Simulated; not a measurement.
# Worked sum: cohesive energy of Re (hcp, P6₃/mmc) (energy to part it into free atoms)

We look at the cohesive energy of Re (hcp, P6₃/mmc) (energy to part it into free atoms). Reaction: Re (hcp) → Re (atom). The value is per atom of the solid.

An isolated Re atom (sextet) in a box of 11 × 11 × 12 Å.

Method: PAW, neutral cells at 0 K with nuclei at rest, on structures from PBE. The program runs with its default PAW set. Other levels take these structures, unless marked own geometry. The lattices are those relaxed with PBE, so at other levels the solids can be strained, which adds to the spread. A dispersion term (D3(BJ), or D4 for r2SCAN) was computed beside these levels and is taken off wherever the name lacks it. The runs are scalar-relativistic, without spin-orbit coupling.

Total energies of the cells in eV, at zero smearing width. They compare only within one column; the weights balance every element.

| cell | atoms | weight | r2SCAN | r2SCAN (own geometry) |
|---|---|---|---|---|
| Re (hcp) | 2 | −1 | -21761.61426 | -21761.62523 |
| Re (atom) | 1 | +2 | -10873.27211 | -10873.27211 |

r2SCAN: − (-21761.61426) + 2 × (-10873.27211) = 15.070 eV; dividing by 2 atoms gives 7.54 eV/atom.

r2SCAN (own geometry): − (-21761.62523) + 2 × (-10873.27211) = 15.081 eV; dividing by 2 atoms gives 7.54 eV/atom.
